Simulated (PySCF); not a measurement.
**Unknown compound**

An unknown has the formula C5H7Cl. Its calculated NMR data are:

$^{1}$H NMR (500 MHz, computed): δ 3.37 (d, 2H), 1.86 (m, 2H), 1.16 (m, 1H), 0.78 (m, 1H), 0.27 (m, 1H).

$^{13}$C{$^{1}$H} NMR (computed): δ 50.9 (CH2), 45.3 (CH), 26.7 (CH2), 6.0 (CH).

PySCF 2.14 calculation with NMR shieldings at PBE0/pcSseg-1/GIAO and GFN2-xTB structure; one conformer, equivalent nuclei averaged, no relativistic terms, isolated molecule.

Chemical shifts δ = σref − σ; TMS for $^{1}$H (31.72 ppm), $^{13}$C (186.93 ppm), all at this level.

Question: Choose the structure that fits.
A. C/C=C/C=C\Cl
B. C[C@@]12C[C@@H]1[C@@H]2Cl
C. C=CC(=C)CCl
D. C=C/C(Cl)=C\C
E. ClC[C@@H]1[C@H]2C[C@@H]12
F. C[C@]1(Cl)C=CC1

Answer: E. 

Rings plus π bonds: 2 (2 rings in the answer). 4 carbon signals for 5 carbons: some carbons are equivalent by symmetry or fast rotation. Carbon types of the structure: 3 × CH, 2 × CH2, which accounts for all hydrogens. δC 50.9: sp3 CH2 bonded to Cl; the inductive effect lowers its shielding. δC 45.3, 26.7, 6.0: three-membered-ring carbon. δH 3.37: hydrogen on an sp3 CH2 bonded to Cl; its carbon carries Cl, an electronegative neighbour. δH 1.86, 1.16, 0.78, 0.27: hydrogen on a three-membered-ring carbon.

The others: C=CC(=C)CCl would give 5 carbon signals, not 4; C[C@]1(Cl)C=CC1 would give 5 carbon signals, not 4; C=C/C(Cl)=C\C would give 5 carbon signals, not 4; C/C=C/C=C\Cl would give 5 carbon signals, not 4; C[C@@]12C[C@@H]1[C@@H]2Cl would give 5 carbon signals, not 4.

Carbons that carry Cl, above all several Cl atoms, come out too deshielded, partly because spin–orbit coupling is missing. Shifts are as computed. Against solution values, carbons near 30 ppm lie about +3 ppm off and those near 130 ppm about +5 ppm; carbons on Cl a further +6 ppm (rms about the fit 2.1 ppm; single classes can miss by 10 ppm). Of 1328 compounds with measured shifts, 309 miss one by over three times the rms of a fit or turn the order of signals round; such compounds aren't used in these exercises. Signals without a measured value on file couldn't be tested in this way; 1H shifts scatter by 0.2 ppm about their fit, and single ones miss by 0.5 ppm. Multiplicities follow the n + 1 count of equivalent neighbours, as no J values were calculated; m marks all less simple cases, F and P coupling included.

Run times: 6 timed runs behind this (PBE0/pcSseg-1 NMR shielding; inputs of 13 atoms) took 12 to 18 s of wall time each (median 13 s), on one thread of various Arm Neoverse and Intel Xeon processors (where recorded). Some hosts were shared with other jobs.
